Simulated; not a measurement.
We consider rock-salt MgSe, described by LDA (PAW).

Run with plane-wave cutoff 520 eV, 12×12×12 k mesh, scalar-relativistic PAW data made under PBE.

Cell (measured lattice):

```cif
data_MgSe
_chemical_formula_sum 'Mg1 Se1'
_space_group_name_H-M_alt 'P 1'
_space_group_IT_number 1
_cell_length_a 3.86080
_cell_length_b 3.86080
_cell_length_c 3.86080
_cell_angle_alpha 60.000
_cell_angle_beta 60.000
_cell_angle_gamma 60.000
loop_
_space_group_symop_operation_xyz
  'x, y, z'
loop_
_atom_site_label
_atom_site_type_symbol
_atom_site_fract_x
_atom_site_fract_y
_atom_site_fract_z
_atom_site_occupancy
Mg1 Mg 0.00000 0.00000 0.00000 1
Se1 Se 0.50000 0.50000 0.50000 1
```

Estimate the polycrystal shear modulus (Hill average), elastic constant C12, elastic constant C44, Young modulus and elastic constant C11 that the calculation returns.


- polycrystal shear modulus (Hill average) = 42.3 GPa
- elastic constant C12 = 31.9 GPa
- elastic constant C44 = 43.7 GPa
- Young modulus = 102 GPa
- elastic constant C11 = 113 GPa

Note: the cell isn't this level's own, so it is under some stress, which shifts stiffness and frequencies.

Elastic constants are with the ions relaxed.

Cost on a shared machine: about 70 core-seconds (a rough figure).
